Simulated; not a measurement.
By hand: cohesive energy of Hf (hcp, P6₃/mmc) (energy to part it into free atoms)

Consider the cohesive energy of Hf (hcp, P6₃/mmc) (energy to part it into free atoms). Reaction: Hf (hcp) → Hf (atom). The value is per atom of the solid.

An isolated Hf atom (triplet) in a box of 11 × 11 × 12 Å.

Method: PAW, neutral cells at 0 K with nuclei at rest, on structures from PBE. The program runs with its PAW set soft_1. Other levels take these structures. The lattices are those relaxed with PBE, so at other levels the solids can be strained, which adds to the spread. A dispersion term (D3(BJ), or D4 for r2SCAN) was computed beside these levels and is taken off wherever the name lacks it. Spin-orbit coupling is left out.

Total energies of the cells in eV, at zero smearing width. They compare only within one column; the weights balance every element.

| cell | atoms | weight | r2SCAN | r2SCAN+D4 |
|---|---|---|---|---|
| Hf (hcp) | 2 | −1 | -31467.58086 | -31467.70733 |
| Hf (atom) | 1 | +2 | -15727.43728 | -15727.43930 |

r2SCAN: − (-31467.58086) + 2 × (-15727.43728) = 12.706 eV; dividing by 2 atoms gives 6.35 eV/atom.

r2SCAN+D4: − (-31467.70733) + 2 × (-15727.43930) = 12.829 eV; dividing by 2 atoms gives 6.41 eV/atom.
